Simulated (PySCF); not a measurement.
Compound: C4H5NO.
Bonds: N1–C2, C2–C3 (aromatic), C3–C4 (aromatic), C4–O5 (aromatic), O5–C6 (aromatic), C2–C6 (aromatic). Hydrogens: H7, H8 on N1; H9 on C3; H10 on C4; H11 on C6.

Method: CAM-B3LYP/6-31G* geometry optimisation, gas phase in PySCF 2.14.0; density fitting, grid level 1; the optimiser is geomeTRIC in internal coordinates, started from a GFN2-xTB structure.

Step 0: E = -7761.3113 eV
```
atom  x, y, z in Å  |  force x, y, z in eV/Å
N1      1.6358   -0.0110    0.3606    0.175   0.113   0.174
C2      0.2628   -0.0198    0.1631   -0.408  -0.438   0.195
C3     -0.5285    1.0731   -0.2923   -0.362  -0.161   0.020
C4     -1.8183    0.6459   -0.2457    0.346   0.410  -0.134
O5     -1.8919   -0.6150    0.1973   -0.456  -0.119  -0.008
C6     -0.6241   -1.0216    0.4442    0.736   0.192  -0.030
H7      2.0539   -0.9291    0.3850    0.142  -0.013  -0.087
H8      2.1289    0.6228   -0.2505    0.132  -0.090  -0.088
H9     -0.1731    2.0341   -0.6037    0.071   0.368  -0.104
H10    -2.7394    1.1344   -0.4950   -0.297   0.025  -0.041
H11    -0.4869   -2.0153    0.8186   -0.081  -0.288   0.103
```

Step 1: E = -7761.3362 eV
```
atom  x, y, z in Å  |  force x, y, z in eV/Å
N1      1.6494    0.0083    0.3733    0.094  -0.013   0.020
C2      0.2627   -0.0185    0.1845    0.075   0.045  -0.084
C3     -0.5336    1.0845   -0.2767    0.062   0.073  -0.022
C4     -1.8171    0.6560   -0.2557   -0.097  -0.096   0.037
O5     -1.8926   -0.6174    0.1813    0.041  -0.003   0.000
C6     -0.6116   -1.0257    0.4421   -0.152  -0.029   0.040
H7      2.0706   -0.9122    0.4107   -0.041   0.009   0.021
H8      2.1351    0.5708   -0.3147   -0.051   0.005   0.001
H9     -0.1787    2.0617   -0.5756   -0.006  -0.029   0.021
H10    -2.7584    1.1212   -0.5078    0.041   0.017  -0.010
H11    -0.5064   -2.0304    0.8207    0.034   0.021  -0.024
```

Step 2: E = -7761.3371 eV
```
atom  x, y, z in Å  |  force x, y, z in eV/Å
N1      1.6508    0.0081    0.3745    0.022   0.021   0.010
C2      0.2644   -0.0157    0.1816   -0.046  -0.015  -0.015
C3     -0.5339    1.0866   -0.2773    0.003  -0.026   0.004
C4     -1.8174    0.6534   -0.2545   -0.058   0.010  -0.003
O5     -1.8934   -0.6197    0.1816    0.094   0.051  -0.005
C6     -0.6118   -1.0226    0.4421   -0.031  -0.044   0.022
H7      2.0651   -0.9146    0.4176   -0.005  -0.002   0.008
H8      2.1336    0.5648   -0.3196    0.004  -0.002  -0.007
H9     -0.1815    2.0646   -0.5729   -0.007   0.002   0.004
H10    -2.7564    1.1207   -0.5081    0.004   0.014  -0.009
H11    -0.5001   -2.0271    0.8171    0.020  -0.008  -0.009
```

Problem. Estimate the geometry and energy of step 3. (The exact step hangs on the optimiser's Hessian estimate; all steps are aligned on step 2, rigid shifts and turns removed.)

Solution. E = -7761.3372 eV, largest force 0.099 eV/Å
```
atom  x, y, z in Å  |  force x, y, z in eV/Å
N1      1.6509    0.0104    0.3751   -0.027   0.029   0.000
C2      0.2644   -0.0164    0.1798   -0.052  -0.018   0.022
C3     -0.5348    1.0854   -0.2780   -0.004  -0.004   0.003
C4     -1.8197    0.6549   -0.2541    0.094  -0.027   0.017
O5     -1.8907   -0.6181    0.1825   -0.046  -0.033   0.006
C6     -0.6109   -1.0243    0.4427    0.005   0.074  -0.033
H7      2.0627   -0.9127    0.4266    0.021  -0.007  -0.001
H8      2.1310    0.5603   -0.3260    0.032  -0.009  -0.010
H9     -0.1825    2.0636   -0.5710    0.006   0.021  -0.007
H10    -2.7566    1.1253   -0.5087   -0.017  -0.012   0.002
H11    -0.4946   -2.0299    0.8129   -0.012  -0.014   0.000
```

The energy changes by -0.0002 eV. The first-order estimate −F·Δx gives -0.0010 eV and the mean of the old and new forces, exact on a quadratic surface, -0.0002 eV. The step makes an angle of 66° with the force vector and moves no atom by more than 0.010 Å.

The cost below is that of the whole optimisation. The run took 26 s on an Arm Neoverse V1 with one thread, shared host with 32 logical CPUs at a one-minute load of 6.1, and the process peaked at 0.51 GiB of memory.
